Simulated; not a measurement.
Input file for the program: R-BLYP/def2-TZVPPD on CHN (SMILES C#N). Files ending in .json are basis or fitting sets from the Basis Set Exchange.

Input:
```yaml
crystal:
  periodic: [false, false, false]
  atoms:
    - {symbol: C, position_ang: [-0.27946973, 0.07920043, 3.55475453]}
    - {symbol: N, position_ang: [-0.13931848, 0.06158102, 2.41914447]}
    - {symbol: H, position_ang: [-0.41119463, 0.09573328, 4.61361785]}
basis:
  gaussian:
    orbitals: def2-TZVPPD.json
hamiltonian:
  xc: {name: BLYP}
scf: {lower_state_search: off}
```

The head of its log:

```
WARN dft: RAYON_NUM_THREADS=1 ignored (pool sized by the plan → 1); use --threads N
Functional definition: BLYP
these checks for a lower state are left out or cut short: stability, starts, cluster_reference, orbital_swaps, neighbouring_geometries, increment
integrals: 0.01 GiB planned
412 factors; their error is unknown
mean field: 0.16 GiB planned
mean field evaluation 1: about -2537.5552 eV, gradient 5.0e1 eV
mean field evaluation 2: about -2518.5485 eV, gradient 9.8e1 eV
```

Task: Predict the final total energy.

Result: -93.4438 hartree.
